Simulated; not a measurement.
`C#CC(O)Cl` + H₂ → `C#CCO` + HCl at 700 K and 1 bar (hydrogenolysis of a C–Cl bond).

Computed with an electronic-structure code on PBE0-D4/def2-TZVP structures; ΔE is electronic, products minus reactants. CCSD(T)/CBS is the MP2 limit (def2-TZVPP, def2-QZVPP) plus CCSD(T) − MP2 in def2-TZVPP, frozen cores. This one scheme is used for every species. Each species was taken in one conformer, which may not be the lowest.

```json
{"species": "`C#CC(O)Cl`", "CCSD(T)/CBS energy (Eh)": "-650.83158", "H − E (kJ/mol)": "199.7", "S (J/(mol·K))": "405.6"}
{"species": "H₂", "CCSD(T)/CBS energy (Eh)": "-1.17544", "H − E (kJ/mol)": "46.8", "S (J/(mol·K))": "155.3"}
{"species": "`C#CCO`", "CCSD(T)/CBS energy (Eh)": "-191.65368", "H − E (kJ/mol)": "215.8", "S (J/(mol·K))": "365.9"}
{"species": "HCl", "CCSD(T)/CBS energy (Eh)": "-460.38127", "H − E (kJ/mol)": "38.4", "S (J/(mol·K))": "211.8"}
```

H − E and S are ideal-gas, rigid-rotor, harmonic terms from PBE0-D4/def2-TZVP, for one conformer and one mirror image of each species. For small species the MP2-based limit differs from directly extrapolated CCSD(T) by up to some mEh (0.8 for H₂); such offsets cancel only in part. 1 Eh = 2625.50 kJ/mol, R = 8.31446 J/(mol·K).

Problem. By hand: ΔE, ΔH, ΔS and ΔG.

Solution. ΔE = (-191.65368) + (-460.38127) − (-650.83158) − (-1.17544) = -0.02793 Eh = -73.3 kJ/mol. Δ(H − E) = 215.8 + 38.4 − 199.7 − 46.8 = 7.7, so ΔH = -65.6 kJ/mol. ΔS = 365.9 + 211.8 − 405.6 − 155.3 = 16.8 J/(mol·K). ΔG = -65.6 − 700 × (16.8)/1000 = -77.4 kJ/mol.

Problem. By hand: the equilibrium constant, and the temperature at which ΔG would vanish if ΔH and ΔS stayed fixed.

Solution. log₁₀ K = −ΔG/(RT ln 10) = 5.8. ΔH and −TΔS have one sign here, so there is no such temperature.

ΔH outweighs TΔS. A doubt of 5 kJ/mol in ΔE shifts log₁₀ K by 0.4 here. Other conformers and mirror images would add mixing entropy, several J/(mol·K) or more a flexible species. These are equilibria of isolated gas molecules and say nothing of rates. Largest T1 diagnostic: 0.012 (customary marks: 0.02 for closed shells, 0.045 for open ones).

Wall times of runs on species here (2 to 8 atoms): PBE0-D4/def2-TZVPP single point (4 runs), 0.05 to 3.2 s each; PBE0-D4/def2-TZVP relaxation (4 runs), 0.15 to 52 s each; CCSD(T)/def2-TZVPP single point (4 runs), 0.1 s to 1.7 min each; PBE0-D4/def2-TZVP vibrational analysis (4 runs), 0.15 s to 2.2 min each. They ran on 2 to 4 threads of Arm Neoverse V1 or Arm Neoverse V2 (where recorded). Some hosts were shared, so the times are rough. The program was a development build.
